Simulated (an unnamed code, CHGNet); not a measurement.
# Rock-salt PbS, enthalpy of formation

Reference value: -0.510 eV/atom (measured, 298 K, copied from a table, unchecked, not corrected to a static lattice; as tabulated in NASA TM-4513).

```json
[
 {"level (code)": "CHGNet-r²SCAN (CHGNet)", "value (eV/atom)": "?"},
 {"level (code)": "LDA (unnamed code)", "value (eV/atom)": "-0.553"},
 {"level (code)": "PBE (unnamed code)", "value (eV/atom)": "-0.548"},
 {"level (code)": "PBE-D3(BJ) (unnamed code)", "value (eV/atom)": "-0.591"},
 {"level (code)": "PBE-D4 (unnamed code)", "value (eV/atom)": "-0.602"},
 {"level (code)": "rVV10 (unnamed code)", "value (eV/atom)": "?"}
]
```

What belongs in the gaps?


- CHGNet-r²SCAN (CHGNet), value (eV/atom): -0.655
- rVV10 (unnamed code), value (eV/atom): -0.623

Differences against the reference: CHGNet-r²SCAN -0.145 eV/atom, LDA -0.043 eV/atom, PBE -0.038 eV/atom, PBE-D3(BJ) -0.081 eV/atom, PBE-D4 -0.092 eV/atom, rVV10 -0.113 eV/atom.

Nearest, and alike: PBE (-0.038 eV/atom), LDA (-0.043 eV/atom). CHGNet-r²SCAN (-0.145 eV/atom) misses by most. Within 0.1 eV/atom: LDA, PBE, PBE-D3(BJ), PBE-D4. All 6 levels lie below the reference.

The reference has no zero-point or thermal correction, while the calculations are for a static lattice, so the differences are not the levels' errors alone.  Density-functional levels without +SOC have no spin–orbit coupling, which shifts binding energies of heavy elements. Each level is taken at its own relaxed cell. The PBE-D3(BJ) and PBE-D4 runs warned that a distance in a relaxed structure lies near a switch of the dispersion term, which can move the cell. The unnamed code's density-functional and Hartree–Fock values are scalar-relativistic unless marked +SOC, with PAW data made under PBE.

Machine-learned potentials (CHGNet-r²SCAN) are trained on DFT data, which may include these solids.

Differences are worked out from the printed values.
